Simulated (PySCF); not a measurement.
CHF$_{3}$O: full NMR table

```yaml
Formula: CHF3O
SMILES: OC(F)(F)F
Point_group_of_the_computed_structure: Cs
Degrees_of_unsaturation: 0
Carbon_signals: 1
Proton_signals: 1
```

Numbering as in the mapped SMILES `[OH:1][C:2]([F:3])([F:4])[F:5]`. Each H is labelled by its parent atom.

PySCF calculation with B3LYP/pcJ-1 coupling constants, GFN2-xTB structure and shielding tensors at PBE0/pcSseg-1 (GIAO); in vacuum, rapidly exchanging positions averaged, non-relativistic Hamiltonian, single conformer.

Shifts are taken against calculated references (same method and geometry level): 1H (σref 31.72) and 13C (σref 186.93) against TMS; CFCl3 for 19F (σref 170.95); 17O (σref 336.08) vs H2O.

| carbon | δC, type | δH (multiplicity, J in Hz) | HMBC from (abs. J ≥ 3 Hz) | span of the C tensor (ppm) |
| --- | --- | --- | --- | --- |
| C2 | 130.1, C | – | – | 14 |

Other nuclei:
| atoms | nucleus | environment | δ (ppm) | σ (ppm) |
| --- | --- | --- | --- | --- |
| H(O1) | 1H | hydrogen on an alcohol oxygen | 3.88 | 27.83 |
| F3/F4/F5 | 19F | fluorine of an OCF3 group | -72.7 | 243.6 |
| O1 | 17O | alcohol oxygen | 112.9 | 223.2 |

Selected couplings (Hz, signed; the shortest-range and largest first, 30 at most; isotopes 13C, 19F): 1J(C2,F3) -331.2.

δC 130.1: CF3 carbon; 4 electronegative neighbours deshield it. δH 3.88: hydrogen on an alcohol oxygen; exchangeable; this is the value without hydrogen bonding to other molecules.

Exchangeable OH/NH protons stand at their gas-phase positions; hydrogen bonding in a real sample shifts them, mostly to higher δ. Common functionals overestimate the size of one-bond C–F couplings by tens of Hz; these are unscaled. Shifts are as computed. Against solution values, carbons near 30 ppm lie about +3 ppm off and those near 130 ppm about +5 ppm. Of 1211 compounds with measured shifts, 218 miss one by over three times the rms of a fit or turn the order of signals round; such compounds aren't used in these exercises. Unscaled 19F shifts against computed CFCl3 carry errors that often reach 10 to 50 ppm. Experimental scales use liquid or dissolved standards, which lie at an offset from isolated H2O (liquid H2O: subtract about 36 ppm).

Wall time of the runs with 6 atoms in the input: PBE0/pcSseg-1 NMR shielding, 7.1 s; B3LYP/pcJ-1 indirect spin-spin coupling, 12 s. They ran on one thread (processor not recorded). The times give a sense of scale, and aren't a controlled comparison.
